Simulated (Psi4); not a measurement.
# M06-2X/cc-pVTZ run of LiCl (SMILES [Li][Cl])

Aim: the energy change on altering one bond length of LiCl at M06-2X/cc-pVTZ, from 2 runs. 

The calculation is run with Psi4 1.11.

2 further runs of the same task are left out: 2 that didn't finish.

### 1 The structure to begin with

The species is LiCl (2 atoms), meant as a singlet with charge 0. SMILES: `[Li][Cl]`. Geometry: relaxed at PBE0-D4/def2-TZVP.

Bond lengths: Li1–Cl2 2.014 Å.

### 2 Energy and gradient at M06-2X/cc-pVTZ

run.py reads:

```python
import psi4

psi4.set_memory('2200 MB')
psi4.set_num_threads(1)
psi4.core.set_output_file('run.log', False)

mol = psi4.geometry("""
0 1
Li     1.61960867    -0.57846406     0.81409401
Cl    -1.61960867     0.57846406    -0.81409401
units au
symmetry c1
""")

options = {'basis': 'cc-pVTZ', 'puream': True, 'e_convergence': 1e-09, 'd_convergence': 1e-08, 'scf_type': 'pk', 'dft_radial_points': 99, 'dft_spherical_points': 590}
psi4.set_options(options)

E, wfn = psi4.gradient('m06-2x', return_wfn=True)
print('gradient / Eh bohr^-1')
print(E.np.round(6))
print(f'energy = {wfn.energy():.10f} Eh')
```

On the command line:

```console
$ python run.py
```

run.log:

```text
[...]
  Running in c1 symmetry.
[...]
  Nuclear repulsion =   13.401573309362261
[...]
  Multiplicity = 1
[...]
  Nalpha       = 10
  Nbeta        = 10
[...]
    Number of basis functions: 64
[...]
   @RKS iter   1:  -467.73265046773463   -3.34957e-01   5.63800e-03 ADIIS/DIIS
[...]
   @RKS iter   9:  -467.80301061844818   -1.87583e-12   1.71128e-09 DIIS
[...]
    Orbital Energies [Eh]
    ---------------------
    Doubly Occupied:
       1A   -102.567385     2A     -9.707023     3A     -7.425875
       4A     -7.425575     5A     -7.425575     6A     -2.192403
       7A     -0.804988     8A     -0.334210     9A     -0.310218
      10A     -0.310218
[...]
  @RKS Final Energy:  -467.80301061844818
   => Energetics <=
    Nuclear Repulsion Energy =             13.4015733093622611
    One-Electron Energy =                -673.8509838113403703
    Two-Electron Energy =                 206.9424293123472864
    DFT Exchange-Correlation Energy =     -14.2960294288173078
    Empirical Dispersion Energy =           0.0000000000000000
    VV10 Nonlocal Energy =                  0.0000000000000000
    Total Energy =                       -467.8030106184481838
[...]
 Multipole Moments:
 ------------------------------------------------------------------------------------
     Multipole            Electronic (a.u.)      Nuclear  (a.u.)        Total (a.u.)
 ------------------------------------------------------------------------------------
 L = 1.  Multiply by 2.5417464519 to convert [e a0] to [Debye]
 Dipole X            :         -0.0000000            0.0000000           -0.0000000
 Dipole Y            :          0.0000000           -0.0000000            0.0000000
 Dipole Z            :          4.0291378           -1.3020944            2.7270434
 Magnitude           :                                                    2.7270434
[...]
  -Total Gradient:
     Atom            X                  Y                   Z
    ------   -----------------  -----------------  -----------------
       1       -0.000000000000     0.000000000000    -0.001535376470
       2        0.000000000000     0.000000000000     0.001424806908
[...]
```

The script printed:

```text
gradient / Eh bohr^-1
[[-0.        0.       -0.001535]
 [ 0.        0.        0.001425]]
energy = -467.8030106184 Eh
```

It took 44 s on 1 thread of Intel Xeon at 2.50GHz (Skylake/Cascade Lake), shared host; peak memory 0.95 GiB.

### 3 The distorted shape, same level

job.dat reads:

```
memory 2.2 GB

molecule {
  0 1
  Li     4.21092964    -1.50398767     2.11661798
  Cl    -1.61960867     0.57846406    -0.81409401
  units au
  symmetry c1
}

set {
  basis cc-pVTZ
  puream true
  e_convergence 1e-09
  d_convergence 1e-08
  scf_type pk
  dft_radial_points 99
  dft_spherical_points 590
}

e, wfn = gradient('m06-2x', return_wfn=True)
oeprop(wfn, 'WIBERG_LOWDIN_INDICES', 'DIPOLE', 'MULLIKEN_CHARGES', title='M06-2X')
```

On the command line:

```console
$ psi4 -n 1 job.dat job.out
```

job.out:

```text
[...]
  Running in c1 symmetry.
[...]
  Nuclear repulsion =    7.445385988187843
[...]
  Multiplicity = 1
[...]
  Nalpha       = 10
  Nbeta        = 10
[...]
    Number of basis functions: 64
[...]
   @RKS iter   1:  -467.62707690706617   -3.01420e-01   5.73325e-03 ADIIS/DIIS
[...]
   @RKS iter  12:  -467.71223092067572   -2.21689e-12   3.90818e-09 DIIS
[...]
    Orbital Energies [Eh]
    ---------------------
    Doubly Occupied:
       1A   -102.501830     2A     -9.639959     3A     -7.359528
       4A     -7.357987     5A     -7.357987     6A     -2.328146
       7A     -0.723918     8A     -0.239902     9A     -0.235133
      10A     -0.235133
[...]
  @RKS Final Energy:  -467.71223092067572
   => Energetics <=
    Nuclear Repulsion Energy =              7.4453859881878426
    One-Electron Energy =                -662.8320275439407396
    Two-Electron Energy =                 201.9372343352422376
    DFT Exchange-Correlation Energy =     -14.2628237001650362
    Empirical Dispersion Energy =           0.0000000000000000
    VV10 Nonlocal Energy =                  0.0000000000000000
    Total Energy =                       -467.7122309206757222
[...]
  -Total Gradient:
     Atom            X                  Y                   Z
    ------   -----------------  -----------------  -----------------
       1        0.000000000000    -0.000000000000     0.025891572619
       2       -0.000000000000    -0.000000000000    -0.025917079241
[...]
 Multipole Moments:
 ------------------------------------------------------------------------------------
     Multipole            Electronic (a.u.)      Nuclear  (a.u.)        Total (a.u.)
 ------------------------------------------------------------------------------------
 L = 1.  Multiply by 2.5417464519 to convert [e a0] to [Debye]
 Dipole X            :         -0.0000000            0.0000000           -0.0000000
 Dipole Y            :         -0.0000000           -0.0000000           -0.0000000
 Dipole Z            :          8.0235383           -2.3437487            5.6797896
 Magnitude           :                                                    5.6797896
[...]
  Mulliken Charges: (a.u.)
   Center  Symbol    Alpha    Beta     Spin     Total
       1    LI     1.13520  1.13520  0.00000  0.72960
       2    CL     8.86480  8.86480  0.00000 -0.72960
   Total alpha = 10.00000, Total beta = 10.00000, Total charge =  0.00000
  Wiberg Bond Indices using Orthogonal Lowdin Orbitals:
[...]
```

Run time: 45 s. Hardware: 1 thread of Intel Xeon at 2.50GHz (Skylake/Cascade Lake), shared host; peak memory 0.92 GiB.

### 4 Outcome

Level: M06-2X/cc-pVTZ.

| quantity | value |
| --- | --- |
| first shape: total energy | -467.80301 Eh |
| first shape: dipole moment | 6.93 D |
| first shape: HOMO energy | -8.44 eV |
| first shape: LUMO energy | -1.52 eV |
| first shape: HOMO–LUMO gap | 6.92 eV |
| first shape: largest force on an atom | 0.079 eV/Å |
| distorted shape: total energy | -467.71223 Eh |
| distorted shape: dipole moment | 14.44 D |
| distorted shape: HOMO energy | -6.40 eV |
| distorted shape: LUMO energy | -2.89 eV |
| distorted shape: HOMO–LUMO gap | 3.51 eV |
| distorted shape: largest force on an atom | 1.333 eV/Å |
| energy change with the Li1–Cl2 bond stretched from 2.014 to 3.625 Å | 2.470 eV |

What this shows: With the Li1–Cl2 bond stretched from 2.014 to 3.625 Å the energy rises by 2.47 eV (238 kJ/mol). The first shape isn't relaxed at this level, so the change isn't measured from a minimum.
